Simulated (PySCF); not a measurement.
# Ways to converge the SCF of AlP (triplet)

Aim: find out which solver settings change the answer for AlP (triplet).

Method: each script names its method and basis; program: PySCF 2.14.0.

1 further run of the same task is left out (it didn't finish).

### 1 The system as given

AlP (triplet): 2 atoms, charge 0, spin multiplicity 3.

Bond lengths: Al1–P2 2.034 Å.

### 2 Base script

input.py reads:

```python
from pyscf import gto, scf

mol = gto.M(
    atom='Al 0 0 0; P 0 0 2.034',
    basis='def2-svp',
    charge=0,
    spin=2,
    verbose=4,
)
mf = scf.ROHF(mol)
mf.kernel()
mf.analyze()
print('orbital energies (hartree):', mf.mo_energy[..., max(0, mol.nelec[1]-3):mol.nelec[0]+3].round(4))
```

Command:

```console
$ python input.py
```

The log of this run is left out.

In short: E(SCF) = -582.391121 Eh, 12 cycles, μ = 3.15 D.

The bond length is a typed value, not an optimised one. The triplet is typed in the script; nothing here shows that it is the ground state.

### 3 Convergence threshold 1e-05 hartree

Run 1 changes convergence threshold: default → 1e-05 hartree.

Edit input.py of step 2 so:

```diff
@@ -10,2 +10,3 @@
 mf = scf.ROHF(mol)
+mf.conv_tol = 1e-05
 mf.kernel()
```

Command:

```console
$ python input.py
```

The log of the run:

```text
PySCF version 2.14.0

[INPUT] verbose = 4
[INPUT] num. atoms = 2
[INPUT] num. electrons = 28
[INPUT] charge = 0
[INPUT] spin (= nelec alpha-beta = 2S) = 2
[INPUT] symmetry False subgroup None
[INPUT] Mole.unit = angstrom
[INPUT] Symbol           X                Y                Z      unit          X                Y                Z       unit  Magmom
[INPUT]  1 Al     0.000000000000   0.000000000000   0.000000000000 AA    0.000000000000   0.000000000000   0.000000000000 Bohr   0.0
[INPUT]  2 P      0.000000000000   0.000000000000   2.034000000000 AA    0.000000000000   0.000000000000   3.843702937365 Bohr   0.0

nuclear repulsion = 50.732328480531
number of shells = 16
number of NR pGTOs = 72
number of NR cGTOs = 36
basis = def2-svp
ecp = {}

******** <class 'pyscf.scf.rohf.ROHF'> ********
method = ROHF
initial guess = minao
damping factor = 0
level_shift factor = 0
DIIS = <class 'pyscf.scf.diis.CDIIS'>
diis_start_cycle = 1
diis_space = 8
diis_damp = 0
SCF conv_tol = 1e-05
SCF conv_tol_grad = None
SCF max_cycles = 50
direct_scf = True
direct_scf_tol = 1e-13
num. doubly occ = 13  num. singly occ = 2
Set gradient conv threshold to 0.00316228
init E= -582.409222330184
  HOMO = -0.135200745298935  LUMO = 0.0497607839652799  gap/eV = 5.03306
cycle= 1 E= -582.370819897578  delta_E= 0.0384  |g|= 0.15  |ddm|=  1.2
  HOMO = -0.15455288078576  LUMO = 0.0502538852295424  gap/eV = 5.57308
cycle= 2 E= -582.381003363594  delta_E= -0.0102  |g|= 0.104  |ddm|= 0.46
  HOMO = -0.171623725344742  LUMO = 0.0637837632701375  gap/eV = 6.40576
cycle= 3 E= -582.389175750952  delta_E= -0.00817  |g|= 0.0251  |ddm|= 0.213
  HOMO = -0.166459581019289  LUMO = 0.0674288283291786  gap/eV = 6.36443
cycle= 4 E= -582.389904669067  delta_E= -0.000729  |g|= 0.0115  |ddm|= 0.0615
  HOMO = -0.167781944153921  LUMO = 0.0667648375483774  gap/eV = 6.38234
cycle= 5 E= -582.390303276658  delta_E= -0.000399  |g|= 0.00875  |ddm|= 0.0433
  HOMO = -0.167176263019999  LUMO = 0.0666484376482663  gap/eV = 6.36269
cycle= 6 E= -582.390715424746  delta_E= -0.000412  |g|= 0.00546  |ddm|= 0.057
  HOMO = -0.165334997228408  LUMO = 0.0668512985649565  gap/eV = 6.31811
cycle= 7 E= -582.391092571346  delta_E= -0.000377  |g|= 0.00198  |ddm|= 0.0949
  HOMO = -0.165013745894643  LUMO = 0.066868509966848  gap/eV = 6.30984
cycle= 8 E= -582.391117737219  delta_E= -2.52e-05  |g|= 0.000586  |ddm|= 0.0185
  HOMO = -0.164890360442184  LUMO = 0.0669045665865593  gap/eV = 6.30746
cycle= 9 E= -582.391121296681  delta_E= -3.56e-06  |g|= 0.000159  |ddm|= 0.00873
  HOMO = -0.16489051580261  LUMO = 0.0668944930566449  gap/eV = 6.30719
Extra cycle  E= -582.391121389802  delta_E= -9.31e-08  |g|= 0.000104  |ddm|= 0.000599
converged SCF energy = -582.391121389802
**** SCF Summaries ****
Total Energy =                        -582.391121389802151
Nuclear Repulsion Energy =              50.732328480530981
One-electron Energy =                 -909.676316129013799
Two-electron Energy =                  276.552866258680695
Two-electron Coulomb Energy =          317.333442244074831
DFT Exchange-Correlation Energy =      -40.780575985394137
HOMO-LUMO gap [eV] =                     6.307191349718308
**** MO energy ****
                Roothaan           | alpha              | beta
MO #1   energy= -79.8834055674245  | -79.8867146592989  | -79.8800964755489  occ= 2
MO #2   energy= -58.4794039096102  | -58.4819863203422  | -58.4768214988874  occ= 2
MO #3   energy= -7.45716203522137  | -7.46083912979397  | -7.45348494064448  occ= 2
MO #4   energy= -5.35397767686896  | -5.35992161360134  | -5.34803373895847  occ= 2
MO #5   energy= -5.35371450759608  | -5.36588396290432  | -5.34154505320589  occ= 2
MO #6   energy= -5.35140644320799  | -5.35307333386393  | -5.34973955255202  occ= 2
MO #7   energy= -4.91996250299748  | -4.92421887214287  | -4.91570613295741  occ= 2
MO #8   energy= -3.233521970434    | -3.24218204583211  | -3.2248618932669   occ= 2
MO #9   energy= -3.23295091779886  | -3.23646506562947  | -3.22943676613668  occ= 2
MO #10  energy= -3.2320790397768   | -3.23390162849561  | -3.23025645105797  occ= 2
MO #11  energy= -0.739888233014916 | -0.793585447688829 | -0.686190968613254 occ= 2
MO #12  energy= -0.405085840396809 | -0.450549589769108 | -0.359608932934273 occ= 2
MO #13  energy= -0.299150323502651 | -0.312255979645981 | -0.286044667359315 occ= 2
MO #14  energy= -0.169382108713269 | -0.332725904938154 | -0.00604497777603691 occ= 1
MO #15  energy= -0.16489051580261  | -0.354323674070508 | 0.0245065085214718 occ= 1
MO #16  energy= 0.0668944930566449 | 0.0503707174631459 | 0.0834182686501485 occ= 0
MO #17  energy= 0.0683996067186139 | 0.0352067705067686 | 0.101625159847418  occ= 0
MO #18  energy= 0.150163958700929  | 0.133690805675024  | 0.166634499801058  occ= 0
MO #19  energy= 0.219475630811539  | 0.20123466640971   | 0.237717483198037  occ= 0
MO #20  energy= 0.436043403600842  | 0.417438626516283  | 0.454644779190983  occ= 0
MO #21  energy= 0.437928453965725  | 0.431517538820155  | 0.444339369111299  occ= 0
MO #22  energy= 0.46245320434561   | 0.432226336779853  | 0.492675517122901  occ= 0
MO #23  energy= 0.528435545358674  | 0.517372866119268  | 0.539498386420191  occ= 0
MO #24  energy= 0.563224597360474  | 0.527819665865649  | 0.598629228622266  occ= 0
MO #25  energy= 0.568341158385353  | 0.544505650640439  | 0.592176666130272  occ= 0
MO #26  energy= 0.578994890052496  | 0.563664974880244  | 0.594324805224748  occ= 0
MO #27  energy= 0.579011166064626  | 0.56316212846971   | 0.594860212944987  occ= 0
MO #28  energy= 0.641827910255718  | 0.618670625413469  | 0.664984629396242  occ= 0
MO #29  energy= 0.817626687868177  | 0.785479410370061  | 0.849781337541582  occ= 0
MO #30  energy= 0.826957743038738  | 0.820464192610429  | 0.833451293467051  occ= 0
MO #31  energy= 0.84380690288533   | 0.81549757002279   | 0.87211623574787   occ= 0
MO #32  energy= 0.84382340260733   | 0.815540890282161  | 0.872105891606001  occ= 0
MO #33  energy= 1.01653342208628   | 0.999549767921025  | 1.03351720631102   occ= 0
MO #34  energy= 1.03301665241371   | 1.00762871624149   | 1.05840433225145   occ= 0
MO #35  energy= 1.04713745531548   | 1.035357298396     | 1.05891761223496   occ= 0
MO #36  energy= 1.4142693822586    | 1.40008097348759   | 1.42845781125174   occ= 0
 ** Mulliken pop on meta-lowdin orthogonal AOs  **
 ** Mulliken pop  **
pop of  0 Al 1s           1.99999
pop of  0 Al 2s           1.99967
pop of  0 Al 3s           1.31693
pop of  0 Al 4s           0.00879
pop of  0 Al 2px          1.99999
pop of  0 Al 2py          1.99998
pop of  0 Al 2pz          1.99997
pop of  0 Al 3px          0.41035
pop of  0 Al 3py          0.29010
pop of  0 Al 3pz          0.63117
pop of  0 Al 4px          0.00007
pop of  0 Al 4py          0.00012
pop of  0 Al 4pz          0.01021
pop of  0 Al 3dxy         0.00002
pop of  0 Al 3dyz         0.00828
pop of  0 Al 3dz^2        0.00462
pop of  0 Al 3dxz         0.01105
pop of  0 Al 3dx2-y2      0.00000
pop of  1 P 1s            2.00000
pop of  1 P 2s            1.99947
pop of  1 P 3s            1.73635
pop of  1 P 4s            0.00766
pop of  1 P 2px           1.99997
pop of  1 P 2py           1.99995
pop of  1 P 2pz           1.99997
pop of  1 P 3px           1.26240
pop of  1 P 3py           1.00276
pop of  1 P 3pz           1.27326
pop of  1 P 4px           0.00099
pop of  1 P 4py           0.00066
pop of  1 P 4pz           0.00065
pop of  1 P 3dxy          0.00002
pop of  1 P 3dyz          0.00599
pop of  1 P 3dz^2         0.01123
pop of  1 P 3dxz          0.00732
pop of  1 P 3dx2-y2       0.00000
 ** Mulliken atomic charges  **
charge of    0Al =      0.30866
charge of    1P =     -0.30866
Dipole moment(X, Y, Z, Debye):  0.00000,  0.00000, -3.14679
orbital energies (hartree): [-0.7399 -0.4051 -0.2992 -0.1694 -0.1649  0.0669  0.0684  0.1502]
```

Run time: 0.67 s. Hardware: 1 thread, shared host.

Outcome: E(SCF) = -582.391121 Eh (no change), 9 cycles, μ = 3.15 D.

### 4 DIIS space off

Run 2 changes DIIS space: default → off.

Edit input.py of step 2 so:

```diff
@@ -10,2 +10,3 @@
 mf = scf.ROHF(mol)
+mf.diis = False
 mf.kernel()
```

Command:

```console
$ python input.py
```

The log of the run:

```text
PySCF version 2.14.0

[INPUT] verbose = 4
[INPUT] num. atoms = 2
[INPUT] num. electrons = 28
[INPUT] charge = 0
[INPUT] spin (= nelec alpha-beta = 2S) = 2
[INPUT] symmetry False subgroup None
[INPUT] Mole.unit = angstrom
[INPUT] Symbol           X                Y                Z      unit          X                Y                Z       unit  Magmom
[INPUT]  1 Al     0.000000000000   0.000000000000   0.000000000000 AA    0.000000000000   0.000000000000   0.000000000000 Bohr   0.0
[INPUT]  2 P      0.000000000000   0.000000000000   2.034000000000 AA    0.000000000000   0.000000000000   3.843702937365 Bohr   0.0

nuclear repulsion = 50.732328480531
number of shells = 16
number of NR pGTOs = 72
number of NR cGTOs = 36
basis = def2-svp
ecp = {}

******** <class 'pyscf.scf.rohf.ROHF'> ********
method = ROHF
initial guess = minao
damping factor = 0
level_shift factor = 0
DIIS disabled
SCF conv_tol = 1e-09
SCF conv_tol_grad = None
SCF max_cycles = 50
direct_scf = True
direct_scf_tol = 1e-13
num. doubly occ = 13  num. singly occ = 2
Set gradient conv threshold to 3.16228e-05
init E= -582.409222330184
  HOMO = -0.135200745298935  LUMO = 0.0497607839652799  gap/eV = 5.03306
cycle= 1 E= -582.370819897578  delta_E= 0.0384  |g|= 0.15  |ddm|=  1.2
  HOMO = -0.15455288078576  LUMO = 0.0502538852295424  gap/eV = 5.57308
cycle= 2 E= -582.381003363594  delta_E= -0.0102  |g|= 0.104  |ddm|= 0.46
  HOMO = -0.165864183230776  LUMO = 0.0720607116504322  gap/eV = 6.47427
cycle= 3 E= -582.384810673881  delta_E= -0.00381  |g|= 0.0916  |ddm|= 0.341
  HOMO = -0.14815173803324  LUMO = 0.0611257549952613  gap/eV = 5.69473
cycle= 4 E= -582.386496878912  delta_E= -0.00169  |g|= 0.0702  |ddm|= 0.276
  HOMO = -0.166026750319072  LUMO = 0.0692245937404383  gap/eV = 6.40152
cycle= 5 E= -582.388088027539  delta_E= -0.00159  |g|= 0.0625  |ddm|= 0.225
  HOMO = -0.152485046686351  LUMO = 0.0632389178157855  gap/eV = 5.87015
cycle= 6 E= -582.388938504152  delta_E= -0.00085  |g|= 0.0479  |ddm|= 0.19
  HOMO = -0.165828213831125  LUMO = 0.068221755969428  gap/eV = 6.36882
cycle= 7 E= -582.389684944873  delta_E= -0.000746  |g|= 0.0424  |ddm|= 0.152
  HOMO = -0.156310367126283  LUMO = 0.064781850323885  gap/eV = 6.01623
cycle= 8 E= -582.390115793472  delta_E= -0.000431  |g|= 0.0322  |ddm|= 0.129
  HOMO = -0.166286940465092  LUMO = 0.0677036191909421  gap/eV = 6.36721
cycle= 9 E= -582.390461189521  delta_E= -0.000345  |g|= 0.0284  |ddm|= 0.102
  HOMO = -0.159085222437346  LUMO = 0.0658344922997977  gap/eV = 6.12038
cycle= 10 E= -582.390670180944  delta_E= -0.000209  |g|= 0.0214  |ddm|= 0.0866
  HOMO = -0.166989045131228  LUMO = 0.0673991198320636  gap/eV = 6.37803
cycle= 11 E= -582.390826459426  delta_E= -0.000156  |g|= 0.0189  |ddm|= 0.0681
  HOMO = -0.161008269130255  LUMO = 0.0662068327227113  gap/eV = 6.18284
cycle= 12 E= -582.390923560249  delta_E= -9.71e-05  |g|= 0.0142  |ddm|= 0.0575
  HOMO = -0.167658910654923  LUMO = 0.0672140188799166  gap/eV = 6.39122
cycle= 13 E= -582.390992663128  delta_E= -6.91e-05  |g|= 0.0124  |ddm|= 0.0451
  HOMO = -0.162313192298225  LUMO = 0.0664487975561609  gap/eV = 6.22493
cycle= 14 E= -582.391036216196  delta_E= -4.36e-05  |g|= 0.00932  |ddm|= 0.0378
  HOMO = -0.167641589408904  LUMO = 0.0670994099502948  gap/eV = 6.38763
cycle= 15 E= -582.391066178708  delta_E= -3e-05  |g|= 0.00816  |ddm|= 0.0297
  HOMO = -0.16318720210693  LUMO = 0.0666061923929327  gap/eV = 6.25300
cycle= 16 E= -582.391085211899  delta_E= -1.9e-05  |g|= 0.0061  |ddm|= 0.0248
  HOMO = -0.16667240713182  LUMO = 0.0670272832270302  gap/eV = 6.35929
cycle= 17 E= -582.391098012904  delta_E= -1.28e-05  |g|= 0.00533  |ddm|= 0.0194
  HOMO = -0.163767549898795  LUMO = 0.0667083872839276  gap/eV = 6.27157
cycle= 18 E= -582.391106182478  delta_E= -8.17e-06  |g|= 0.00399  |ddm|= 0.0162
  HOMO = -0.16604239625185  LUMO = 0.0669812557229632  gap/eV = 6.34090
cycle= 19 E= -582.391111596001  delta_E= -5.41e-06  |g|= 0.00347  |ddm|= 0.0127
  HOMO = -0.164150678701869  LUMO = 0.066774610131801  gap/eV = 6.28380
cycle= 20 E= -582.39111506141  delta_E= -3.47e-06  |g|= 0.0026  |ddm|= 0.0105
  HOMO = -0.165633564761366  LUMO = 0.0669515711810051  gap/eV = 6.32896
cycle= 21 E= -582.39111733575  delta_E= -2.27e-06  |g|= 0.00226  |ddm|= 0.00828
  HOMO = -0.164402632660469  LUMO = 0.0668174612116217  gap/eV = 6.29182
cycle= 22 E= -582.391118794783  delta_E= -1.46e-06  |g|= 0.0017  |ddm|= 0.00685
  HOMO = -0.16536847521468  LUMO = 0.0669322866630415  gap/eV = 6.32123
cycle= 23 E= -582.391119746465  delta_E= -9.52e-07  |g|= 0.00147  |ddm|= 0.00539
  HOMO = -0.164567895934893  LUMO = 0.0668451647173383  gap/eV = 6.29707
cycle= 24 E= -582.391120357975  delta_E= -6.12e-07  |g|= 0.0011  |ddm|= 0.00445
  HOMO = -0.165196647150633  LUMO = 0.0669196998669781  gap/eV = 6.31621
cycle= 25 E= -582.391120755297  delta_E= -3.97e-07  |g|= 0.000955  |ddm|= 0.00351
  HOMO = -0.16467610940345  LUMO = 0.0668630669032653  gap/eV = 6.30050
cycle= 26 E= -582.39112101092  delta_E= -2.56e-07  |g|= 0.000719  |ddm|= 0.00289
  HOMO = -0.165085282621744  LUMO = 0.0669114614588788  gap/eV = 6.31295
cycle= 27 E= -582.391121176611  delta_E= -1.66e-07  |g|= 0.00062  |ddm|= 0.00228
  HOMO = -0.164746884531501  LUMO = 0.0668746331079408  gap/eV = 6.30274
cycle= 28 E= -582.391121283316  delta_E= -1.07e-07  |g|= 0.000468  |ddm|= 0.00188
  HOMO = -0.16501310585955  LUMO = 0.0669060606323864  gap/eV = 6.31084
cycle= 29 E= -582.391121352382  delta_E= -6.91e-08  |g|= 0.000403  |ddm|= 0.00148
  HOMO = -0.164793136971533  LUMO = 0.0668821054689015  gap/eV = 6.30420
cycle= 30 E= -582.391121396897  delta_E= -4.45e-08  |g|= 0.000305  |ddm|= 0.00122
  HOMO = -0.164966325124652  LUMO = 0.0669025171622599  gap/eV = 6.30947
cycle= 31 E= -582.391121425685  delta_E= -2.88e-08  |g|= 0.000262  |ddm|= 0.000965
  HOMO = -0.164823346766829  LUMO = 0.066886933233379  gap/eV = 6.30516
cycle= 32 E= -582.391121444253  delta_E= -1.86e-08  |g|= 0.000198  |ddm|= 0.000794
  HOMO = -0.164936002601183  LUMO = 0.0669001915258429  gap/eV = 6.30858
cycle= 33 E= -582.391121456256  delta_E= -1.2e-08  |g|= 0.00017  |ddm|= 0.000627
  HOMO = -0.164843070451183  LUMO = 0.0668900526758862  gap/eV = 6.30578
cycle= 34 E= -582.391121464002  delta_E= -7.75e-09  |g|= 0.000129  |ddm|= 0.000515
  HOMO = -0.164916346551234  LUMO = 0.0668986651020418  gap/eV = 6.30801
cycle= 35 E= -582.391121469008  delta_E= -5.01e-09  |g|= 0.00011  |ddm|= 0.000408
  HOMO = -0.164855944040822  LUMO = 0.0668920685424117  gap/eV = 6.30618
cycle= 36 E= -582.391121472241  delta_E= -3.23e-09  |g|= 8.39e-05  |ddm|= 0.000335
  HOMO = -0.16490360386143  LUMO = 0.0668976633596194  gap/eV = 6.30763
cycle= 37 E= -582.391121474331  delta_E= -2.09e-09  |g|= 7.17e-05  |ddm|= 0.000265
  HOMO = -0.164864344664433  LUMO = 0.066893371426747  gap/eV = 6.30645
cycle= 38 E= -582.391121475679  delta_E= -1.35e-09  |g|= 5.46e-05  |ddm|= 0.000217
  HOMO = -0.164895342339126  LUMO = 0.0668970060899923  gap/eV = 6.30739
cycle= 39 E= -582.391121476552  delta_E= -8.73e-10  |g|= 4.65e-05  |ddm|= 0.000172
  HOMO = -0.164869825448246  LUMO = 0.0668942136194939  gap/eV = 6.30662
cycle= 40 E= -582.391121477116  delta_E= -5.64e-10  |g|= 3.55e-05  |ddm|= 0.000141
  HOMO = -0.164889985695595  LUMO = 0.0668965749526278  gap/eV = 6.30723
cycle= 41 E= -582.39112147748  delta_E= -3.65e-10  |g|= 3.02e-05  |ddm|= 0.000112
  HOMO = -0.164873400693275  LUMO = 0.0668947580959851  gap/eV = 6.30673
Extra cycle  E= -582.391121477715  delta_E= -2.35e-10  |g|= 2.31e-05  |ddm|= 9.18e-05
converged SCF energy = -582.391121477715
**** SCF Summaries ****
Total Energy =                        -582.391121477715160
Nuclear Repulsion Energy =              50.732328480530981
One-electron Energy =                 -909.676489180907083
Two-electron Energy =                  276.553039222660914
Two-electron Coulomb Energy =          317.333672403973537
DFT Exchange-Correlation Energy =      -40.780633181312623
HOMO-LUMO gap [eV] =                     6.306732835959219
**** MO energy ****
                Roothaan           | alpha              | beta
MO #1   energy= -79.883374505008   | -79.886677309789   | -79.8800717002274  occ= 2
MO #2   energy= -58.4794172378711  | -58.4820045502422  | -58.4768299255002  occ= 2
MO #3   energy= -7.45712319187725  | -7.46079364851702  | -7.45345273533427  occ= 2
MO #4   energy= -5.35393866830751  | -5.359864507337    | -5.34801282947925  occ= 2
MO #5   energy= -5.35368080417885  | -5.3658336668787   | -5.3415279401175   occ= 2
MO #6   energy= -5.35137051403352  | -5.35303434132035  | -5.34970668674669  occ= 2
MO #7   energy= -4.91998022921134  | -4.92424631492859  | -4.91571414344087  occ= 2
MO #8   energy= -3.23354241489595  | -3.24220653721014  | -3.22487829326748  occ= 2
MO #9   energy= -3.23297699103081  | -3.23650153690056  | -3.22945244467509  occ= 2
MO #10  energy= -3.23210575348376  | -3.23393234835238  | -3.23027915861514  occ= 2
MO #11  energy= -0.739849387281664 | -0.793483602219662 | -0.686215210801924 occ= 2
MO #12  energy= -0.405055832210274 | -0.450447299569043 | -0.359665682718698 occ= 2
MO #13  energy= -0.299124070289565 | -0.312219034194997 | -0.286029106384136 occ= 2
MO #14  energy= -0.169412814426063 | -0.332844558844102 | -0.00597833348455311 occ= 1
MO #15  energy= -0.164873400693275 | -0.354203198376223 | 0.0244530814528711 occ= 1
MO #16  energy= 0.0668947580959851 | 0.0503542739901769 | 0.0834352422018052 occ= 0
MO #17  energy= 0.0684407350660134 | 0.0351817550447537 | 0.101702567482962  occ= 0
MO #18  energy= 0.150148982154584  | 0.133668969732154  | 0.166628331431428  occ= 0
MO #19  energy= 0.219467726534847  | 0.201210926987414  | 0.237724856278265  occ= 0
MO #20  energy= 0.436026679163597  | 0.417403946696234  | 0.454649303336195  occ= 0
MO #21  energy= 0.437925600740967  | 0.431513684915562  | 0.444337516566374  occ= 0
MO #22  energy= 0.462446575567431  | 0.432238272007269  | 0.492653857800911  occ= 0
MO #23  energy= 0.528472454648176  | 0.517427921039808  | 0.539516989808997  occ= 0
MO #24  energy= 0.563210873021118  | 0.527794804280023  | 0.598626916895579  occ= 0
MO #25  energy= 0.568319492860495  | 0.544474312642514  | 0.59216467307848   occ= 0
MO #26  energy= 0.578968817564692  | 0.56361286206124   | 0.59432477306815   occ= 0
MO #27  energy= 0.578985149755352  | 0.56311053257897   | 0.594859766768341  occ= 0
MO #28  energy= 0.641820263221416  | 0.618664341920266  | 0.664976055794113  occ= 0
MO #29  energy= 0.817684058645417  | 0.785562998800783  | 0.849805733269044  occ= 0
MO #30  energy= 0.826995786023075  | 0.820509748448981  | 0.833481823597177  occ= 0
MO #31  energy= 0.843846263079786  | 0.815567506409952  | 0.872125019749622  occ= 0
MO #32  energy= 0.843862603358826  | 0.815610164446925  | 0.872115040434563  occ= 0
MO #33  energy= 1.01657345747139   | 0.999615469098313  | 1.03353153938811   occ= 0
MO #34  energy= 1.03305225989141   | 1.00769490924673   | 1.05840959021211   occ= 0
MO #35  energy= 1.04717465760508   | 1.03541250451708   | 1.05893681069306   occ= 0
MO #36  energy= 1.41431664421081   | 1.4001518092373    | 1.42848148982551   occ= 0
 ** Mulliken pop on meta-lowdin orthogonal AOs  **
 ** Mulliken pop  **
pop of  0 Al 1s           1.99999
pop of  0 Al 2s           1.99967
pop of  0 Al 3s           1.31613
pop of  0 Al 4s           0.00878
pop of  0 Al 2px          1.99999
pop of  0 Al 2py          1.99998
pop of  0 Al 2pz          1.99997
pop of  0 Al 3px          0.41048
pop of  0 Al 3py          0.29040
pop of  0 Al 3pz          0.63142
pop of  0 Al 4px          0.00007
pop of  0 Al 4py          0.00012
pop of  0 Al 4pz          0.01021
pop of  0 Al 3dxy         0.00002
pop of  0 Al 3dyz         0.00828
pop of  0 Al 3dz^2        0.00462
pop of  0 Al 3dxz         0.01106
pop of  0 Al 3dx2-y2      0.00000
pop of  1 P 1s            2.00000
pop of  1 P 2s            1.99947
pop of  1 P 3s            1.73632
pop of  1 P 4s            0.00766
pop of  1 P 2px           1.99997
pop of  1 P 2py           1.99995
pop of  1 P 2pz           1.99997
pop of  1 P 3px           1.26227
pop of  1 P 3py           1.00245
pop of  1 P 3pz           1.27384
pop of  1 P 4px           0.00099
pop of  1 P 4py           0.00066
pop of  1 P 4pz           0.00065
pop of  1 P 3dxy          0.00002
pop of  1 P 3dyz          0.00600
pop of  1 P 3dz^2         0.01124
pop of  1 P 3dxz          0.00733
pop of  1 P 3dx2-y2       0.00000
 ** Mulliken atomic charges  **
charge of    0Al =      0.30880
charge of    1P =     -0.30880
Dipole moment(X, Y, Z, Debye): -0.00000, -0.00000, -3.15034
orbital energies (hartree): [-0.7398 -0.4051 -0.2991 -0.1694 -0.1649  0.0669  0.0684  0.1501]
```

Wall time 0.79 s (1 thread, shared host).

Outcome: E(SCF) = -582.391121 Eh (no change), 41 cycles, μ = 3.15 D.

(Part 1 of 3 ends here.)
